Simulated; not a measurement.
A nudged elastic band was laid between two geometries of CH₄AlCl (7 atoms, charge 0, multiplicity 1).

The calculation used an electronic-structure code, RKS PBE0-D4/def2-SVP.

* movable images: 7
* climbing image: yes
* spring: 5.0 eV/Å²
* optimiser: quadratic models (default)
* start path: through a guess of the saddle point
* force threshold: 0.05 eV/Å
* iteration limit: 60
* end points: relaxed

First end point:

```xyz
7
Properties=species:S:1:pos:R:3
Al 0.314 0.001 -0.043
Cl 0.509 0.006 2.063
H 1.669 -0.008 -0.858
C -1.466 0.002 -0.823
H -2.021 -0.910 -0.546
H -2.064 0.855 -0.460
H -1.431 0.054 -1.924
```

Last end point:

```xyz
7
Properties=species:S:1:pos:R:3
Al 0.254 0.047 -1.577
Cl 0.905 -0.037 1.427
H 2.164 -0.015 1.151
C -1.657 0.007 -0.986
H -1.896 -0.903 -0.405
H -1.916 0.873 -0.348
H -2.343 0.028 -1.853
```

Task: What changes between the two ends?

Result: Bonds broken: Al1–Cl2, Al1–H3. Bonds formed: Cl2–H3. CH4AlCl becomes CH3Al + ClH.

Task: Give the energies along the band, and the barrier.

Result: It converged. The highest image is number 4 of 0 to 8, 294.0 kJ/mol above the first end and 25.4 kJ/mol above the last; the last end lies 268.6 kJ/mol above the first. Neighbouring images differ by up to 1.4 eV, so the band resolves the path poorly. A vibrational analysis at the climbing image gives one clearly imaginary mode, 792i cm⁻¹: a first-order saddle point. The orbitals stay closed-shell, which can raise the energy where a bond breaks towards radicals; this wasn't checked here.

```json
{"image": "0", "path coordinate (Å)": "0.00", "energy (kJ/mol)": "0.0", "Al1–Cl2 (Å)": "2.11", "Al1–H3 (Å)": "1.58", "Cl2–H3 (Å)": "3.14"}
{"image": "1", "path coordinate (Å)": "0.48", "energy (kJ/mol)": "10.0", "Al1–Cl2 (Å)": "2.11", "Al1–H3 (Å)": "1.58", "Cl2–H3 (Å)": "2.98"}
{"image": "2", "path coordinate (Å)": "0.97", "energy (kJ/mol)": "70.6", "Al1–Cl2 (Å)": "2.14", "Al1–H3 (Å)": "1.56", "Cl2–H3 (Å)": "2.53"}
{"image": "3", "path coordinate (Å)": "1.45", "energy (kJ/mol)": "209.2", "Al1–Cl2 (Å)": "2.31", "Al1–H3 (Å)": "1.58", "Cl2–H3 (Å)": "2.03"}
{"image": "4", "path coordinate (Å)": "1.94", "energy (kJ/mol)": "294.0", "Al1–Cl2 (Å)": "2.60", "Al1–H3 (Å)": "1.76", "Cl2–H3 (Å)": "1.57"}
{"image": "5", "path coordinate (Å)": "2.31", "energy (kJ/mol)": "277.4", "Al1–Cl2 (Å)": "2.91", "Al1–H3 (Å)": "2.12", "Cl2–H3 (Å)": "1.35"}
{"image": "6", "path coordinate (Å)": "2.68", "energy (kJ/mol)": "271.5", "Al1–Cl2 (Å)": "3.18", "Al1–H3 (Å)": "2.55", "Cl2–H3 (Å)": "1.30"}
{"image": "7", "path coordinate (Å)": "3.04", "energy (kJ/mol)": "270.0", "Al1–Cl2 (Å)": "3.15", "Al1–H3 (Å)": "2.96", "Cl2–H3 (Å)": "1.29"}
{"image": "8", "path coordinate (Å)": "3.41", "energy (kJ/mol)": "268.6", "Al1–Cl2 (Å)": "3.07", "Al1–H3 (Å)": "3.33", "Cl2–H3 (Å)": "1.29"}
```

Task: What is the geometry of the highest image?

Result: 
```xyz
7
Properties=species:S:1:pos:R:3
Al 0.414 0.057 -0.874
Cl 0.817 -0.084 1.688
H 1.660 0.022 0.368
C -1.549 0.007 -0.948
H -1.923 -0.887 -0.419
H -1.964 0.889 -0.430
H -1.944 -0.006 -1.976
```

Run time: 3.3 min on 1 thread of Arm Neoverse V1, on a shared host, peak memory 0.13 GiB.
